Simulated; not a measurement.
**Smallest direct gap on the k points sampled of SnSe (Pnma, No. 62) at several levels of theory**

No measured value is used here.

```json
[
 {"level (code)": "LDA", "value (eV)": "0.64"},
 {"level (code)": "PBE+SOC", "value (eV)": "0.65"},
 {"level (code)": "r²SCAN", "value (eV)": "?"},
 {"level (code)": "HSE06", "value (eV)": "1.10"}
]
```

Problem. Fill in the missing entries.

Solution. 
- r²SCAN, value (eV): 0.97

At these levels the smallest gap is indirect and lower: LDA 0.49, PBE+SOC 0.53, r²SCAN 0.85, HSE06 0.99 eV. Computed values are for a static lattice. Levels without +SOC have no spin–orbit coupling; where heavier elements are present it shifts gaps, mostly down, and can invert bands. Values are at the measured cell. Cutoffs and k meshes differ between the levels. The program's density-functional and Hartree–Fock values are scalar-relativistic unless marked +SOC, with PAW data made under PBE.
